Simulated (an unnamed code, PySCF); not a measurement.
Stretching the C1–C2 bond in C2H3N (SMILES CC#N) (multiplicity 1 held, fragments rigid). Energies count from the point at 1.454 Å.
Geometry at that point (charge 0, multiplicity 1):
```xyz
6

C     -1.174     0.010    -0.020
C      0.280    -0.002     0.005
N      1.430    -0.012     0.024
H     -1.544    -0.742    -0.718
H     -1.568    -0.208     0.973
H     -1.536     0.989    -0.334
```

Restricted levels (R-, RO-) in cc, def2 and unpolarised 6-31G sets keep to the state of the molecule at rest. Unrestricted levels (U-) break spin symmetry where that is lower. Curves can end on different states.

Cores are frozen in the correlated methods. Rows in 6-31G* carry no dispersion term and start afresh at each structure (6-31G* with six Cartesian d functions).

Run with the unnamed code with Gaussian orbitals; PySCF for 6-31G* rows.

Energies in kcal/mol.

```json
[
 {"R (Å)": "1.164", "U-PBE/cc-pVTZ": "57.2", "R-B3LYP/6-31G*": "62.3", "R-wB97X-V/cc-pVTZ": "60.9", "U-wB97X-V/cc-pVTZ": "60.9", "U-CCSD(T)/cc-pVTZ": "62.4"},
 {"R (Å)": "1.309", "U-PBE/cc-pVTZ": "10.6", "R-B3LYP/6-31G*": "12.1", "R-wB97X-V/cc-pVTZ": "11.8", "U-wB97X-V/cc-pVTZ": "11.8", "U-CCSD(T)/cc-pVTZ": "12.4"},
 {"R (Å)": "1.454", "U-PBE/cc-pVTZ": "0.0", "R-B3LYP/6-31G*": "0.0", "R-wB97X-V/cc-pVTZ": "0.0", "U-wB97X-V/cc-pVTZ": "0.0", "U-CCSD(T)/cc-pVTZ": "0.0"},
 {"R (Å)": "1.600", "U-PBE/cc-pVTZ": "6.1", "R-B3LYP/6-31G*": "5.7", "R-wB97X-V/cc-pVTZ": "5.9", "U-wB97X-V/cc-pVTZ": "5.9", "U-CCSD(T)/cc-pVTZ": "5.5"},
 {"R (Å)": "1.745", "U-PBE/cc-pVTZ": "19.4", "R-B3LYP/6-31G*": "19.2", "R-wB97X-V/cc-pVTZ": "19.9", "U-wB97X-V/cc-pVTZ": "19.9", "U-CCSD(T)/cc-pVTZ": "18.8"},
 {"R (Å)": "1.963", "U-PBE/cc-pVTZ": "43.1", "R-B3LYP/6-31G*": "43.8", "R-wB97X-V/cc-pVTZ": "45.6", "U-wB97X-V/cc-pVTZ": "45.6", "U-CCSD(T)/cc-pVTZ": "43.4"},
 {"R (Å)": "2.182", "U-PBE/cc-pVTZ": "65.8", "R-B3LYP/6-31G*": "67.9", "R-wB97X-V/cc-pVTZ": "71.3", "U-wB97X-V/cc-pVTZ": "71.3", "U-CCSD(T)/cc-pVTZ": "68.0"},
 {"R (Å)": "2.545", "U-PBE/cc-pVTZ": "96.2", "R-B3LYP/6-31G*": "101.1", "R-wB97X-V/cc-pVTZ": "107.8", "U-wB97X-V/cc-pVTZ": "107.6", "U-CCSD(T)/cc-pVTZ": "103.8"},
 {"R (Å)": "2.909", "U-PBE/cc-pVTZ": "116.1", "R-B3LYP/6-31G*": "125.1", "R-wB97X-V/cc-pVTZ": "135.5", "U-wB97X-V/cc-pVTZ": "127.3", "U-CCSD(T)/cc-pVTZ": "124.0"},
 {"R (Å)": "3.345", "U-PBE/cc-pVTZ": "126.3", "R-B3LYP/6-31G*": "144.4", "R-wB97X-V/cc-pVTZ": "159.4", "U-wB97X-V/cc-pVTZ": "137.0", "U-CCSD(T)/cc-pVTZ": "131.3"},
 {"R (Å)": "3.927", "U-PBE/cc-pVTZ": "131.5", "R-B3LYP/6-31G*": "159.4", "R-wB97X-V/cc-pVTZ": "180.4", "U-wB97X-V/cc-pVTZ": "140.9", "U-CCSD(T)/cc-pVTZ": "133.4"},
 {"R (Å)": "4.654", "U-PBE/cc-pVTZ": "133.7", "R-B3LYP/6-31G*": "168.3", "R-wB97X-V/cc-pVTZ": "196.1", "U-wB97X-V/cc-pVTZ": "141.9", "U-CCSD(T)/cc-pVTZ": "133.9"}
]
```

Doubts at one or more of the structures used: a spin-contaminated determinant (U-PBE/cc-pVTZ, U-wB97X-V/cc-pVTZ, U-CCSD(T)/cc-pVTZ); a restricted determinant that unrestricted orbitals would lower (R-B3LYP/6-31G*, R-wB97X-V/cc-pVTZ); T1 above 0.05 (U-CCSD(T)/cc-pVTZ); the program's own flag: large difference (U-CCSD(T)/cc-pVTZ).
